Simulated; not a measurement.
# C3H7O−: structure from calculated spectroscopic constants

These gas-phase data were calculated for one isomer of C3H7O− at B3LYP-D3(BJ)/def2-SVPD (harmonic, unscaled wavenumbers; equilibrium rotational constants with average atomic masses):

- rotational constants: 17.8, 4.412, 4.077 GHz
- all wavenumbers above 1500 cm⁻¹: 3620, 3020, 3001, 2968, 2942, 2801, 2685

Candidates:

(1) `C[CH-]CO`, a singlet
(2) `CC(C)[O-]`, a singlet
(3) `CCC[O-]`, a singlet

Question: Assign the data to one candidate and say why.

Answer: Candidate (1). The band at 3620 cm⁻¹ lies where the O–H stretch is expected; (2), (3) have no mode between 3300 and 4000 cm⁻¹.

The same quantities for all candidates:

```
     rotational constants (GHz)               wavenumbers above 1500 cm⁻¹  E above the lowest, B3LYP-D3(BJ)/def2-SVPD (kcal/mol)
(1)          17.8, 4.412, 4.077  3620, 3020, 3001, 2968, 2942, 2801, 2685                                                   30.8
(2)          9.02, 8.173, 4.886  3071, 3068, 3032, 3022, 2951, 2938, 2507                                                    0.0
(3)         15.08, 5.276, 4.443  3089, 3037, 2998, 2981, 2931, 2563, 2480                                                    3.2
```

Each candidate is one conformer. Programs: an electronic-structure code.

Cost: 6 timed runs behind this (inputs of 11 atoms) took 13 s to 2.4 min of wall time each (median 82 s), on 2 threads of Intel Xeon at 2.7 GHz. Launch command: `dft run input.yaml --threads 2 --pin off --max-ram 4350MiB --events-out events.jsonl --progress --plain --runs-dir runs`. The hosts were shared with other jobs. The program was a development build.
